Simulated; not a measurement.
# C3H4F2 (SMILES FC1CC1F) at BHLYP/def2-SVP

Aim: the energy change on altering one bond length of C3H4F2 at BHLYP/def2-SVP, from 2 runs. 

The calculation is run with an electronic-structure code.

50 further runs of the same task are left out: 50 set aside as unsound or not needed. Runs told in other sessions of the task aren't counted.

## (1) The system as given

C3H4F2: 9 atoms, total charge 0, spin state singlet. SMILES: `FC1CC1F`. Geometry: relaxed at PBE0-D4/def2-TZVP.

Bond lengths: F1–C2 1.356 Å, C2–C3 1.495 Å, C2–C4 1.489 Å, C3–C4 1.495 Å, C4–F5 1.356 Å, C2–H6 1.084 Å, C3–H7 1.083 Å, C3–H8 1.084 Å, C4–H9 1.084 Å. Some angles: F1–C2–C3 117.2°, F1–C2–C4 117.5°, C3–C2–C4 60.1°, C2–C3–C4 59.7°, C2–C4–C3 60.1°, C2–C4–F5 117.4°, C3–C4–F5 117.2°, F1–C2–H6 112.2°, C3–C2–H6 120.8°, C4–C2–H6 119.9°.

## (2) A single-point energy at BHLYP/def2-SVP

Input file molecule.yaml:

```yaml
crystal:
  periodic: [false, false, false]
  atoms:
    - symbol: F
      position_ang: [-0.169600, 1.608000, -1.012600]
    - symbol: C
      position_ang: [0.216800, 0.825500, 0.025400]
    - symbol: C
      position_ang: [0.580500, -0.591100, -0.284000]
    - symbol: C
      position_ang: [-0.696000, -0.279700, 0.428900]
    - symbol: F
      position_ang: [-1.848900, -0.425100, -0.270300]
    - symbol: H
      position_ang: [0.755400, 1.385300, 0.781900]
    - symbol: H
      position_ang: [1.394400, -1.070200, 0.245000]
    - symbol: H
      position_ang: [0.461700, -0.872500, -1.323800]
    - symbol: H
      position_ang: [-0.820200, -0.522400, 1.478400]
basis:
  gaussian:
    orbitals: def2-SVP
total_charge: 0
hamiltonian:
  xc: {name: BHLYP}
accuracy: high
output: {orbitals: {seedname: orbitals}}
```

On the command line:

```console
$ dft run molecule.yaml --threads 1 --pin off --max-ram 2610MiB --events-out events.jsonl --progress --plain --runs-dir runs
```

What it wrote:

```text
Warning: RAYON_NUM_THREADS=1 ignored (pool sized by the plan → 1); use --threads N
Functional definition: BHLYP
  name "BHLYP"
  parameter a = 0.5
  exchange = (1 - a)*b88_x + a*exact_x
  correlation = lyp_c
2132 factors; integrals over basis functions are off by at most 3.5e-9 eV
mean field evaluation 1: about -8594.9722 eV, gradient 3.3e1 eV
mean field evaluation 2: about -8596.1170 eV, gradient 2.5e1 eV
mean field evaluation 4: about -8597.2647 eV, gradient 2.3e0 eV
mean field evaluation 8: about -8597.7947 eV, gradient 1.0e-1 eV
mean field evaluation 16: about -8597.7949 eV, gradient 1.1e-5 eV
mean field -8597.79485987 eV, -315.9631333055 hartree, gradient 4.0e-8 eV, S^2 0.000000; 0 other end points of the search recorded, 0 dependent functions left out
reference -8597.79488221 eV, -315.9631341264 hartree; 20, 20 occupied and 70, 70 virtual orbitals, 2132 factors
Total energy: -8597.79488221 eV, -315.9631341264 hartree
```

Wall time 7.2 s (1 thread of Arm Neoverse V2, shared host); peak memory 0.3 GiB.

## (3) The distorted shape

Input file molecule.yaml:

```yaml
crystal:
  periodic: [false, false, false]
  atoms:
    - {symbol: F, position_ang: [-0.074563, 1.833114, -0.180784]}
    - {symbol: C, position_ang: [0.311837, 1.050614, 0.857216]}
    - {symbol: C, position_ang: [0.675537, -0.365986, 0.547816]}
    - {symbol: C, position_ang: [-0.600963, -0.054586, 1.260716]}
    - {symbol: F, position_ang: [-1.753863, -0.199986, 0.561516]}
    - {symbol: H, position_ang: [0.850437, 1.610414, 1.613716]}
    - {symbol: H, position_ang: [1.489437, -0.845086, 1.076816]}
    - {symbol: H, position_ang: [0.461700, -0.872500, -1.323800]}
    - {symbol: H, position_ang: [-0.725163, -0.297286, 2.310216]}
basis:
  gaussian:
    orbitals: def2-SVP
hamiltonian:
  xc: {name: BHLYP}
accuracy: high
output: {orbitals: {seedname: orbitals}}
```

On the command line:

```console
$ dft run molecule.yaml --threads 1 --pin off --max-ram 2610MiB --events-out events.jsonl --progress --plain --runs-dir runs
```

What it wrote:

```text
Warning: RAYON_NUM_THREADS=1 ignored (pool sized by the plan → 1); use --threads N
[... 5 set-up lines as earlier in the session ...]
2133 factors; integrals over basis functions are off by at most 3.6e-9 eV
mean field evaluation 1: about -8590.4663 eV, gradient 3.5e1 eV
mean field evaluation 2: about -8590.4691 eV, gradient 3.6e1 eV
mean field evaluation 4: about -8593.8417 eV, gradient 2.8e0 eV
mean field evaluation 8: about -8593.9199 eV, gradient 8.7e-2 eV
mean field evaluation 16: about -8593.9199 eV, gradient 1.1e-5 eV
mean field -8593.91992587 eV, -315.8207321077 hartree, gradient 3.0e-8 eV, S^2 0.000000; 0 other end points of the search recorded, 0 dependent functions left out
reference -8593.91994965 eV, -315.8207329814 hartree; 20, 20 occupied and 70, 70 virtual orbitals, 2133 factors
Total energy: -8593.91994965 eV, -315.8207329814 hartree
```

Run time: 7.5 s. Hardware: 1 thread of Arm Neoverse V2, shared host; peak memory 0.3 GiB.

## (4) Summary of results

Level: BHLYP/def2-SVP.

| quantity | value |
| --- | --- |
| first shape: total energy | -315.96313 Eh |
| first shape: HOMO energy | -9.63 eV |
| first shape: LUMO energy | 2.35 eV |
| first shape: HOMO–LUMO gap | 11.98 eV |
| distorted shape: total energy | -315.82073 Eh |
| distorted shape: HOMO energy | -9.41 eV |
| distorted shape: LUMO energy | -1.41 eV |
| distorted shape: HOMO–LUMO gap | 8.00 eV |
| energy change with the C3–H8 bond stretched from 1.084 to 1.951 Å | 3.875 eV |

What this shows: With the C3–H8 bond stretched from 1.084 to 1.951 Å the energy rises by 3.87 eV (374 kJ/mol). The first shape isn't relaxed at this level, so the change isn't measured from a minimum. A restricted reference can't describe the breaking bond well at this length.
